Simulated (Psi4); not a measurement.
# CH3AlO (SMILES [CH3][Al]=[O]) at B3LYP/def2-SV(P) (sweep point 1)

What is the vertical singlet–triplet gap of CH3AlO at B3LYP/def2-SV(P) (sweep point 1)? The job is set up through a Python script.

The results are computed with Psi4 1.11.

**1. The molecule**

The species is CH3AlO (6 atoms), meant as a singlet with charge 0. As SMILES, `[CH3][Al]=[O]`. The shape is that of a PBE0-D4/def2-TZVP optimisation.

Bond lengths: C1–Al2 1.935 Å, Al2–O3 1.596 Å, C1–H4 1.092 Å, C1–H5 1.092 Å, C1–H6 1.092 Å. Angles: C1–Al2–O3 180.0°, Al2–C1–H4 110.5°, Al2–C1–H5 110.5°, Al2–C1–H6 110.5°, H4–C1–H5 108.4°, H4–C1–H6 108.4°, H5–C1–H6 108.4°.

**2. A single-point energy at B3LYP/def2-SV(P) (sweep point 1)**

File calc.py:

```python
import psi4

psi4.set_memory('1600 MB')
psi4.set_num_threads(1)
psi4.set_output_file('output.dat', False)

m = psi4.geometry("""
C     -0.412500     0.498200    -0.315400
Al     0.696700    -0.841400     0.532500
O      1.611700    -1.946300     1.232100
H      0.065200     1.479100    -0.263900
H     -1.383600     0.560900     0.180800
H     -0.577400     0.249400    -1.366100
symmetry c1
""")

psi4.set_options({
    'puream': True,
    'scf_type': 'pk',
    'dft_radial_points': 99,
    'dft_spherical_points': 590,
})

e_tot = psi4.energy('b3lyp/def2-SV(P)')
print(f'b3lyp/def2-SV(P) energy: {e_tot:.10f} Eh')
```

On the command line:

```sh
$ python calc.py
```

output.dat, shortened:

```text
[...]
  Running in c1 symmetry.
[...]
  Nuclear repulsion =   83.909553177892164
[...]
  Multiplicity = 1
[...]
  Nalpha       = 15
  Nbeta        = 15
[...]
    Number of basis functions: 52
[...]
   @RKS iter   1:  -356.78799639986516   -1.60077e-01   2.17995e-02 DIIS/ADIIS
[...]
   @RKS iter  10:  -357.40428705758245   -2.62298e-09   3.55825e-07 DIIS
[...]
    Orbital Energies [Eh]
    ---------------------
    Doubly Occupied:
       1A    -56.021007     2A    -19.057542     3A    -10.201116
       4A     -4.133598     5A     -2.690950     6A     -2.690950
       7A     -2.683107     8A     -0.827789     9A     -0.716213
      10A     -0.440152    11A     -0.440130    12A     -0.379778
      13A     -0.283822    14A     -0.253711    15A     -0.253711
[...]
  @RKS Final Energy:  -357.40428705758245
   => Energetics <=
    Nuclear Repulsion Energy =             83.9095531778921639
    One-Electron Energy =                -660.9444812540788234
    Two-Electron Energy =                 246.9285971965385613
    DFT Exchange-Correlation Energy =     -27.2979561779343136
    Empirical Dispersion Energy =           0.0000000000000000
    VV10 Nonlocal Energy =                  0.0000000000000000
    Total Energy =                       -357.4042870575824509
[...]
 Multipole Moments:
 ------------------------------------------------------------------------------------
     Multipole            Electronic (a.u.)      Nuclear  (a.u.)        Total (a.u.)
 ------------------------------------------------------------------------------------
 L = 1.  Multiply by 2.5417464519 to convert [e a0] to [Debye]
 Dipole X            :          2.4909925           -3.6445458           -1.1535532
 Dipole Y            :         -3.0083695            4.4012802            1.3929107
 Dipole Z            :          1.9038773           -2.7858595           -0.8819822
 Magnitude           :                                                    2.0121575
[...]
```

Standard output:

```text
b3lyp/def2-SV(P) energy: -357.4042870576 Eh
```

It took 9 s on 1 thread of Intel Xeon Platinum 8259CL at 2.50GHz (Skylake/Cascade Lake), shared host; peak memory 0.65 GiB.

**3. The triplet at the same level**

File ch3alo.py:

```python
import psi4

psi4.set_memory(1600000000)
psi4.set_num_threads(1)
psi4.core.set_output_file('output.dat', False)

molecule = psi4.geometry("""
0 3
C     -0.412500     0.498200    -0.315400
Al     0.696700    -0.841400     0.532500
O      1.611700    -1.946300     1.232100
H      0.065200     1.479100    -0.263900
H     -1.383600     0.560900     0.180800
H     -0.577400     0.249400    -1.366100
units angstrom
symmetry c1
""")

psi4.set_options({
    'basis': 'def2-SV(P)',
    'reference': 'uks',
    'puream': True,
    'scf_type': 'pk',
    'dft_radial_points': 99,
    'dft_spherical_points': 590,
    'maxiter': 150,
})

e, wfn = psi4.energy("B3LYP", return_wfn=True)
print(f'total energy {e:.8f} hartree = {e * 27.211386:.5f} eV')
for k, v in sorted(psi4.core.scalar_variables().items()):
    print(f'{k:45s} {v:18.10f}')
```

On the command line:

```sh
$ python ch3alo.py
```

output.dat, shortened:

```text
[...]
  Running in c1 symmetry.
[...]
  Nuclear repulsion =   83.909553177892164
[...]
  Multiplicity = 3
[...]
  Nalpha       = 16
  Nbeta        = 14
[...]
    Number of basis functions: 52
[...]
   @UKS iter   1:  -356.90057575637064   -2.72656e-01   1.61983e-02 DIIS/ADIIS
[...]
   @UKS iter  10:  -357.26852184288845   -5.81946e-09   3.11283e-07 DIIS
[...]
   @S^2 Observed:                2.002751274E+00
[...]
    Orbital Energies [Eh]
    ---------------------
    Alpha Occupied:
       1A    -56.048972     2A    -19.187422     3A    -10.158146
       4A     -4.155124     5A     -2.712658     6A     -2.710756
       7A     -2.706416     8A     -0.980736     9A     -0.688071
      10A     -0.436658    11A     -0.426532    12A     -0.409792
      13A     -0.409390    14A     -0.369896    15A     -0.344386
      16A     -0.131543
    Alpha Virtual:
      17A     -0.052910    18A     -0.041576    19A      0.072931
      20A      0.122181    21A      0.122693    22A      0.136700
      23A      0.195068    24A      0.301819    25A      0.307387
[...]
  @UKS Final Energy:  -357.26852184288845
   => Energetics <=
    Nuclear Repulsion Energy =             83.9095531778921639
    One-Electron Energy =                -659.8697653902426055
    Two-Electron Energy =                 245.9659622295781674
    DFT Exchange-Correlation Energy =     -27.2742718601161300
    Empirical Dispersion Energy =           0.0000000000000000
    VV10 Nonlocal Energy =                  0.0000000000000000
    Total Energy =                       -357.2685218428884468
[...]
 Multipole Moments:
 ------------------------------------------------------------------------------------
     Multipole            Electronic (a.u.)      Nuclear  (a.u.)        Total (a.u.)
 ------------------------------------------------------------------------------------
 L = 1.  Multiply by 2.5417464519 to convert [e a0] to [Debye]
 Dipole X            :          3.3143466           -3.6445458           -0.3301992
 Dipole Y            :         -4.0041080            4.4012802            0.3971722
 Dipole Z            :          2.5357735           -2.7858595           -0.2500860
 Magnitude           :                                                    0.5738643
[...]
```

On the terminal:

```text
total energy -357.26852184 hartree = -9721.77165 eV
CURRENT ENERGY                                   -357.2685218429
CURRENT REFERENCE ENERGY                         -357.2685218429
DD SOLVATION ENERGY                                 0.0000000000
DFT FUNCTIONAL TOTAL ENERGY                      -357.2685218429
DFT TOTAL ENERGY                                 -357.2685218429
DFT VV10 ENERGY                                     0.0000000000
DFT XC ENERGY                                     -27.2742718601
GRID ELECTRONS ALPHA                               15.9999999409
GRID ELECTRONS BETA                                13.9999999789
GRID ELECTRONS TOTAL                               29.9999999198
NUCLEAR REPULSION ENERGY                           83.9095531779
ONE-ELECTRON ENERGY                              -659.8697653902
PCM POLARIZATION ENERGY                             0.0000000000
PE ENERGY                                           0.0000000000
SCF ITERATION ENERGY                             -357.2685218429
SCF ITERATIONS                                     10.0000000000
SCF TOTAL ENERGY                                 -357.2685218429
TWO-ELECTRON ENERGY                               245.9659622296
XC GRID RADIAL POINTS                              99.0000000000
XC GRID SPHERICAL POINTS                          590.0000000000
XC GRID TOTAL POINTS                           334795.0000000000
```

It took 15 s on 1 thread of Intel Xeon Platinum 8259CL at 2.50GHz (Skylake/Cascade Lake), shared host; peak memory 0.65 GiB.

**4. Summary of results**

Level: B3LYP/def2-SV(P) (sweep point 1).

| quantity | value |
| --- | --- |
| singlet: total energy | -357.40429 Eh |
| singlet: dipole moment | 5.11 D |
| singlet: HOMO energy | -6.90 eV |
| singlet: LUMO energy | -1.61 eV |
| singlet: HOMO–LUMO gap | 5.30 eV |
| triplet: total energy | -357.26852 Eh |
| triplet: dipole moment | 1.46 D |
| triplet: HOMO energy (highest over α and β) | -3.58 eV |
| triplet: ⟨S²⟩ | 2.003 |
| vertical energy of the triplet above the singlet | 3.694 eV |

At this shape the triplet lies 3.69 eV (85 kcal/mol) above the singlet.
